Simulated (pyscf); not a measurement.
PySCF, gas phase, ωB97X-D3(BJ)/def2-SVP geometries.

Problem. What is the homolytic dissociation enthalpy (298 K, ωB97M-D3(BJ)/def2-TZVP) of the H–N bond of H₂N–N=SiH₂ (SMILES NN=[SiH2]), to HN=N–SiH₂• + H•?

Solution. H–N to HN=N–SiH₂• + H•: 74.6 kcal/mol. The 7 functionals that were run give +71.7 (PBE) to +74.6 kcal/mol (ωB97M-D3(BJ)). The radical is drawn with the spin on silicon, not on the nitrogen that lost the hydrogen; how it is shared between them was not checked. H₂N–N=SiH₂ lies 81.6 kcal/mol over its isomer H₂N–Si:–NH₂ [singlet], and others may lie lower still (electronic energy, ωB97M-D3(BJ)). HN=N–SiH₂• lies 53.7 kcal/mol over its isomer [HN=Si–NH₂]•, and others may lie lower still (electronic energy, ωB97M-D3(BJ)).
